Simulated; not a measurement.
Consider the substitution at a C–F bond: `CCF` + `CCCO` → `CCCOCC` + H–F.

Calculated with an electronic-structure code (gas phase, PBE0-D4/def2-TZVP geometries, no zero-point term in ΔE). CCSD(T)/CBS is the MP2 limit (def2-TZVPP, def2-QZVPP) plus CCSD(T) − MP2 in def2-TZVPP, frozen cores. This one scheme is used for every species. DFT in def2-TZVPP. One conformer a species, not always the lowest.

Problem. Is it downhill or uphill in electronic energy at CCSD(T)/CBS, and by how much? (An estimate is asked.)

Solution. The program gave: Downhill: ΔE = -0.11 eV.

Problem. What do these levels give: PBE-D4, ωB97M-V, HF/def2-TZVPP, CCSD(T)/def2-TZVPP, HF/CBS(def2), CCSD/CBS(def2)? (Best estimate.)

Solution. The calculation gave: PBE-D4 -0.03, ωB97M-V -0.02, HF/def2-TZVPP 0.12, CCSD(T)/def2-TZVPP -0.10, HF/CBS(def2) 0.12, CCSD/CBS(def2) -0.08 eV.

Largest T1 diagnostic among the species: 0.010.

In def2-TZVPP, CCSD(T) changes the Hartree–Fock value by −0.22 eV (the triples alone add −0.03 eV) and MP2 changes it by −0.28 eV. The D4 term adds −0.10 eV with B3LYP and −0.06 eV with PBE0; it sums over pairs of atoms, weighted by their polarisabilities, and B3LYP, whose exchange is more repulsive, gets the larger term.

B3LYP here is the variant with VWN-RPA as its local correlation; programs differ in this.

Wall-clock times of runs on species here (2 to 12 atoms): CCSD(T)/def2-QZVPP single point, 0.75 s; PBE0-D4/def2-TZVP vibrational analysis (3 runs), 1.2 s to 2.4 min each. They ran on 2 threads (processor not recorded). The program was a development build.
